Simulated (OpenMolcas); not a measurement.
**C2F3 (trifluorovinyl radical), step by step**

We compute a series of 15 runs (ROHF/ANO-XS-VDZ, CASSCF(3,3)/ANO-XS-VDZ, CASPT2(3,3)/ANO-XS-VDZ, CASPT2[IPEA 0](3,3)/ANO-XS-VDZ, MC-PDFT[tPBE](3,3)/ANO-XS-VDZ, MC-PDFT[ftBLYP](3,3)/ANO-XS-VDZ, SC-NEVPT2(3,3)/ANO-XS-VDZ) of C2F3. 

The calculation is run with OpenMolcas 26.06.

## (1) The molecule

The species is C2F3 (5 atoms), meant as a doublet with charge 0. SMILES: `F[C]=C(F)F`. Geometry: relaxed at PBE0-D4/def2-TZVP.

Bond lengths: F1–C2 1.297 Å, C2–C3 1.311 Å, C3–F4 1.317 Å, C3–F5 1.311 Å. Angles: F1–C2–C3 129.8°, C2–C3–F4 124.9°, C2–C3–F5 123.2°, F4–C3–F5 111.9°.

## (2) A single-point energy at ROHF/ANO-XS-VDZ (DKH2) (run 1)

mol.xyz

```xyz
5

F      0.577720    -1.033470     1.511080
C      0.506940     0.038840     0.785720
C     -0.126500     0.247860    -0.343200
F     -0.848620    -0.650470    -0.980670
F     -0.109540     1.397240    -0.972920
```

step1.inp

```
&GATEWAY
 Coord = mol.xyz
 Basis = ANO-XS-VDZ
 Group = NoSym

&SEWARD
 Relativistic = R02E00

&SCF
 UHF
 Spin = 2
 PrOrbitals = 1 2

&RASSCF
 FileOrb = $Project.UnaOrb
 Spin = 2
 Nactel = 1 0 0
 Inactive = 19
 Ras2 = 1
 OutOrbitals = Canonical
 OrbListing = Nothing
```

Started as:

```bash
$ export MOLCAS_MEM=1860
$ pymolcas step1.inp > step1.log
```

The program printed:

```text
--- Start Module: gateway ---
[...]
--- Stop Module: gateway /rc=_RC_ALL_IS_WELL_ ---
[...]
      Basis functions           45
[...]
--- Start Module: scf ---
[...]
       Convergence after  17 Iterations
[...]
::    Total SCF energy                               -374.0885876960
[...]
      Total spin, S                                     0.6277978133
[...]
--- Stop Module: scf /rc=_RC_ALL_IS_WELL_ ---
[...]
--- Start Module: rasscf ---
[...]
      Number of active orbitals                  1
[...]
      Spin quantum number                      0.5
[...]
      Active orbitals                            1
[...]
      Number of CSFs                             1
[...]
      Number of root(s) required                 1
[...]
      Convergence after  9 iterations
[...]
      printout of CI-coefficients larger than  0.05 for root  1
      energy=    -374.077650
      conf/sym  1     Coeff  Weight
             1  u   1.00000 1.00000
      Natural orbitals and occupation numbers for root  1
      sym 1:   1.000000
      ************************************************************************************************************************
      *                                                    Final results                                                     *
[...]
::    RASSCF root number  1 Total energy:   -374.07764971
[...]
      Total electronic charge=   39.000000
      Total            charge=   -0.000000
[...]
      Dipole Moment (debye):
      Origin of the operator (angstrom)=   -0.0329   -0.0248   -0.0382
                   X=  4.9438E-01               Y=  4.2567E-01               Z=  5.4467E-01           Total=  8.4987E-01
      Quadrupole Moment (debye*angstrom):
[...]
--- Stop Module: rasscf /rc=_RC_ALL_IS_WELL_ ---
[...]
```

It took 5.4 s on 1 thread of Intel Xeon Platinum 8259CL at 2.50GHz (Skylake/Cascade Lake), shared host; peak memory 0.38 GiB.

## (3) The excited states at CASSCF(3,3)/ANO-XS-VDZ (DKH2, 6 states averaged) (run 2)

mol.xyz is that of step 2.

step2.inp

```
&GATEWAY
 COORD = mol.xyz
 BASIS = ANO-XS-VDZ
 GROUP = NoSym

&SEWARD
 RELATIVISTIC = R02E00

&RASSCF
 FILEORB = $CurrDir/step1.RasOrb
 SPIN = 2
 NACTEL = 3 0 0
 INACTIVE = 18
 RAS2 = 3
 CIROOT = 6 6 1
 ORBLISTING = Nothing
```

Started as:

```bash
$ export MOLCAS_MEM=1860
$ pymolcas step2.inp > step2.log
```

The program printed:

```text
--- Start Module: gateway ---
[...]
--- Stop Module: gateway /rc=_RC_ALL_IS_WELL_ ---
--- Start Module: seward ---
[...]
      Basis functions           45
--- Stop Module: seward /rc=_RC_ALL_IS_WELL_ ---
[...]
--- Start Module: rasscf ---
[...]
      Number of active orbitals                  3
[...]
      Spin quantum number                      0.5
[...]
      Active orbitals                            3
[...]
      Number of CSFs                             8
[...]
      Number of root(s) required                 6
[...]
      Convergence after 10 iterations
[...]
      printout of CI-coefficients larger than  0.05 for root  1
      energy=    -374.100635
      conf/sym  111     Coeff  Weight
             1  2u0   0.92878 0.86263
             4  udu   0.05873 0.00345
             6  uud  -0.32779 0.10745
             8  0u2   0.16271 0.02648
[...]
      Natural orbitals and occupation numbers for root  1
      sym 1:   1.902395   1.000000   0.097605
      Natural orbitals and occupation numbers for root  2
      sym 1:   1.010378   1.957507   0.032115
      Natural orbitals and occupation numbers for root  3
      sym 1:   1.014141   1.000000   0.985860
      Natural orbitals and occupation numbers for root  4
      sym 1:   1.947260   0.095338   0.957402
      Natural orbitals and occupation numbers for root  5
      sym 1:   0.053129   1.943070   1.003801
      Natural orbitals and occupation numbers for root  6
      sym 1:   1.262082   1.000000   0.737918
      ************************************************************************************************************************
      *                                                    Final results                                                     *
[...]
::    RASSCF root number  1 Total energy:   -374.10063499
::    RASSCF root number  2 Total energy:   -374.01962552
::    RASSCF root number  3 Total energy:   -373.86101168
::    RASSCF root number  4 Total energy:   -373.80068355
::    RASSCF root number  5 Total energy:   -373.68778776
::    RASSCF root number  6 Total energy:   -373.65578626
[...]
      Total electronic charge=   39.000000
      Total            charge=   -0.000000
[...]
      Dipole Moment (debye):
      Origin of the operator (angstrom)=   -0.0329   -0.0248   -0.0382
                   X= -3.9833E-01               Y=  3.6235E-01               Z= -8.4264E-01           Total=  1.0000E+00
      Quadrupole Moment (debye*angstrom):
[...]
--- Stop Module: rasscf /rc=_RC_ALL_IS_WELL_ ---
[...]
```

It took 7.2 s on 1 thread of Intel Xeon Platinum 8259CL at 2.50GHz (Skylake/Cascade Lake), shared host; peak memory 0.38 GiB.

The roots found:

| excited state | energy (eV) |
| --- | --- |
| 1 | 2.204 |
| 2 | 6.520 |
| 3 | 8.162 |
| 4 | 11.234 |
| 5 | 12.105 |

Runs 3 to 13 aren't shown in full; the table further down has their settings and results.

## (4) A calculation of the kind “spin-orbit” at CASSCF(3,3)/ANO-XS-VDZ (DKH2, 6 states averaged, second multiplicity 4, second roots 1) (run 14)

mol.xyz is that of step 3.

step14.input

```
&GATEWAY
Coord
mol.xyz
Basis
ANO-XS-VDZ
Group
NoSym
AMFI
AngMom
0.0 0.0 0.0
&SEWARD
Relativistic
R02E00
&RASSCF
FileOrb
$CurrDir/step2.RasOrb
Spin
2
Nactel
3 0 0
Inactive
18
Ras2
3
CIRoot
6 6 1
OrbListing
Nothing
>>> COPY $Project.JobIph JOB001
&RASSCF
FileOrb
$CurrDir/step2.RasOrb
Spin
4
Nactel
3 0 0
Inactive
18
Ras2
3
OrbListing
Nothing
>>> COPY $Project.JobIph JOB002
&RASSI
NrOfJobIphs
2 all
SpinOrbit
SOCoupling
0
```

Started as:

```bash
$ export MOLCAS_MEM=1860
$ pymolcas step14.input > step14.log
```

The program printed:

```text
--- Start Module: gateway ---
[...]
      Basis functions           45
[...]
      Number of active orbitals                  3
[...]
      Spin quantum number                      0.5
[...]
      Active orbitals                            3
[...]
      Number of CSFs                             8
[...]
      Number of root(s) required                 6
[...]
      Convergence after  4 iterations
[...]
      printout of CI-coefficients larger than  0.05 for root  1
      energy=    -374.100635
      conf/sym  111     Coeff  Weight
             1  2u0   0.92878 0.86263
             4  udu   0.05873 0.00345
             6  uud  -0.32780 0.10745
             8  0u2   0.16271 0.02647
[...]
      Natural orbitals and occupation numbers for root  1
      sym 1:   1.902395   1.000000   0.097605
      Natural orbitals and occupation numbers for root  2
      sym 1:   1.010378   1.957507   0.032115
      Natural orbitals and occupation numbers for root  3
      sym 1:   1.014141   1.000000   0.985859
      Natural orbitals and occupation numbers for root  4
      sym 1:   1.947258   0.095341   0.957401
      Natural orbitals and occupation numbers for root  5
      sym 1:   0.053132   1.943066   1.003801
      Natural orbitals and occupation numbers for root  6
      sym 1:   1.262091   1.000000   0.737909
      ************************************************************************************************************************
      *                                                    Final results                                                     *
[...]
::    RASSCF root number  1 Total energy:   -374.10063494
::    RASSCF root number  2 Total energy:   -374.01962582
[...]
--- Start Module: rasscf ---
[...]
      Convergence after 11 iterations
[...]
      Natural orbitals and occupation numbers for root  1
      sym 1:   1.000000   1.000000   1.000000
      ************************************************************************************************************************
      *                                                    Final results                                                     *
[...]
      Dipole Moment (debye):
      Origin of the operator (angstrom)=   -0.0329   -0.0248   -0.0382
                   X=  5.8712E-01               Y=  5.0882E-01               Z=  6.4490E-01           Total=  1.0097E+00
      Quadrupole Moment (debye*angstrom):
[...]
::    SO-RASSI State   13     Total energy:    -373.68778916108727
::    SO-RASSI State   14     Total energy:    -373.68778916108727
::    SO-RASSI State   15     Total energy:    -373.65578646522249
::    SO-RASSI State   16     Total energy:    -373.65578646522249
[...]
```

It took 8.1 s on 1 thread of Intel Xeon Platinum 8259CL at 2.50GHz (Skylake/Cascade Lake), shared host; peak memory 0.38 GiB.

The roots found:

| excited state | energy (eV) | strength | label |
| --- | --- | --- | --- |
| 1 | 2.204 | 0.0009 | doublet |
| 2 | 4.050 | 0.0000 | quartet |
| 3 | 6.521 | 0.0000 | doublet |
| 4 | 8.162 | 0.0277 | doublet |
| 5 | 11.234 | 0.0017 | doublet |
| 6 | 12.105 | 0.6884 | doublet |

## (5) A geometry optimisation at CASPT2[IPEA 0](3,3)/ANO-XS-VDZ (DKH2, RICD fitting, ipea shift 0 Eh, pt2 variant XMS, 6 states averaged, root 5) (run 15)

mol.xyz is that of step 4.

step15.inp

```
>>> EXPORT MOLCAS_PRINT=2
&gateway
coord
mol.xyz
basis
ANO-XS-VDZ
group
NoSym
ricd
>>> COPY $CurrDir/step2.RasOrb $Project.RasOrb
>>> EXPORT MOLCAS_MAXITER=40
>>> Do While
&seward
relativistic
R02E00
&rasscf
fileorb
$Project.RasOrb
spin
2
nactel
3 0 0
inactive
18
ras2
3
ciroot
6 6 1
rlxroot
5
orblisting
Nothing
&caspt2
xmultistate
all
ipea
0
imaginary
0.2
grdt
rlxroot
5
&slapaf
>>> EndDo
```

Started as:

```bash
$ export MOLCAS_MEM=1860
$ pymolcas step15.inp > step15.log
```

The program printed:

```text
--- Start Module: gateway ---

                                              &GATEWAY

                       available to each process: 1.9 GB of memory, 1 thread

++    Symmetry information:
      ---------------------

                    Character Table for C1

                             E
                    a        1  x, y, xy, Rz, z, xz, Ry, yz, Rx, I
--

++    Basis set information:
      ----------------------

      Basis set label: F.ANO-XS...3S2P.

      Electronic valence basis set:
      ------------------
      Associated Effective Charge   9.000000 au
      Associated Actual Charge      9.000000 au
      Nuclear Model: Finite nucleus - Gaussian distribution
        Gaussian exponent, Xi/bohr**(-2):  5.35469E+08

[... 189 lines left out ...]
      weights                                0.167 0.167 0.167 0.167 0.167 0.167
[... 110 lines left out ...]
      Natural orbitals and occupation numbers for root  6
[... 604 lines left out ...]
      Natural orbitals for root   5 are written to the RASORB.5 file
[... 305 lines left out ...]
      Total energy:            -374.3007849278
[... 521 lines left out ...]
     RASSCF state energy =           -373.6852634564
[... 741 lines left out ...]
Iter      Energy       Change     Norm      Max    Element    Max     Element     Final Energy Update Update   Index
[... 784 lines left out ...]
Iter      Energy       Change     Norm      Max    Element    Max     Element     Final Energy Update Update   Index
[... 650 lines left out ...]
 * Nuclear coordinates of the final structure / angstrom *
[... 19 lines left out ...]
                    *******************************************
                    *    InterNuclear Distances / angstrom    *
                    *******************************************

               1 F1            2 C2            3 C3            4 F4            5 F5
    1 F1       0.000000
    2 C2       1.356468        0.000000
    3 C3       2.901584        1.707449        0.000000
    4 F4       3.323434        2.485429        1.455459        0.000000
    5 F5       3.351638        2.486727        1.410061        2.287087        0.000000

                    **************************************
                    *    Valence Bond Angles / degree    *
                    **************************************
                          Atom centers                 Phi
                      4 F4       3 C3       5 F5       105.89
--
--- Stop Module: slapaf /rc=_RC_NOT_CONVERGED_ ---

.#######################.
.# Convergence problem #.
.#######################.

    Timing: Wall=328.14 User=277.72 System=46.38
```

Run time: 5.5 min. Hardware: 1 thread of Intel Xeon Platinum 8259CL at 2.50GHz (Skylake/Cascade Lake), shared host; peak memory 0.084 GiB.

The run stopped without converging.

## (6) All runs side by side

| run | level | task | active rule | partner | energy (Eh) | dipole moment (D) of the reference | wall time |
| --- | --- | --- | --- | --- | --- | --- | --- |
| 1 | ROHF/ANO-XS-VDZ (DKH2) | energy | – | base | -374.077650 | 0.85 | 5.4 s |
| 2 | CASSCF(3,3)/ANO-XS-VDZ (DKH2, 6 states averaged) | excited | frontier window | base | -374.100635 | 0.83 | 7.2 s |
| 3 | CASPT2(3,3)/ANO-XS-VDZ (DKH2, ipea shift 0.25 Eh, pt2 variant SS, real shift 0.3 Eh) | energy | frontier window | other spin | -374.400302 | 1.01 | 4.2 s |
| 4 | CASSCF(3,3)/ANO-XS-VDZ (DKH2, root 2, 6 states averaged) | optimise | frontier window | base | -374.057254 | – | 59 s |
| 5 | CASPT2[IPEA 0](3,3)/ANO-XS-VDZ (DKH2, ipea shift 0 Eh, multiplet size 2, pt2 variant SS, 6 states averaged) | magnetism | frontier window | base | -374.583854 | – | 9 s |
| 6 | MC-PDFT[tPBE](3,3)/ANO-XS-VDZ (DKH2, 6 states averaged) | excited | frontier window | base | -375.390189 | – | 8.4 s |
| 7 | CASSCF(3,3)/ANO-XS-VDZ (DKH2) | optimise | frontier window | base | -374.119968 | 1.11 | 23 s |
| 8 | MC-PDFT[ftBLYP](3,3)/ANO-XS-VDZ (DKH2, 6 states averaged) | excited | frontier window | base | -375.834329 | 0.83 | 8.7 s |
| 9 | CASPT2(3,3)/ANO-XS-VDZ (DKH2, PCM dimethylsulfoxide, ipea shift 0.25 Eh, pt2 variant MS, 6 states averaged) | excited | frontier window | base | -374.580168 | 0.94 | 13 s |
| 10 | CASPT2[IPEA 0](3,3)/ANO-XS-VDZ (DKH2, ipea shift 0 Eh, pt2 variant MS, real shift 0.1 Eh, 7 states averaged) | excited | frontier window | base | -374.584060 | 0.83 | 7.8 s |
| 11 | CASSCF(3,3)/ANO-XS-VDZ (DKH2, root 4, 6 states averaged) | gradient | frontier window | base | -373.800682 | – | 6.6 s |
| 12 | SC-NEVPT2(3,3)/ANO-XS-VDZ (DKH2, pt2 variant QD-SC-NEVPT2, 6 states averaged) | excited | frontier window | base | -374.575964 | 0.83 | 6 s |
| 13 | MC-PDFT[tPBE](3,3)/ANO-XS-VDZ (DKH2) | gradient | frontier window | base | -375.377517 | 0.94 | 9 s |
| 14 | CASSCF(3,3)/ANO-XS-VDZ (DKH2, 6 states averaged, second multiplicity 4, second roots 1) | spin-orbit | frontier window | base | -374.100635 | – | 8.1 s |
| 15 | CASPT2[IPEA 0](3,3)/ANO-XS-VDZ (DKH2, RICD fitting, ipea shift 0 Eh, pt2 variant XMS, 6 states averaged, root 5) | optimise | frontier window | base | not converged | – | 5.5 min |

## (7) Outcome

| quantity | value |
| --- | --- |
| run 14, CASSCF(3,3)/ANO-XS-VDZ: energy of the lowest of 7 roots | -374.10063 Eh |
| run 14, CASSCF(3,3)/ANO-XS-VDZ: lowest excitation energy within this active space | 2.20 eV |

All runs together took 8.4 min, the longest 5.5 min. 1 of the 15 runs did not end normally.
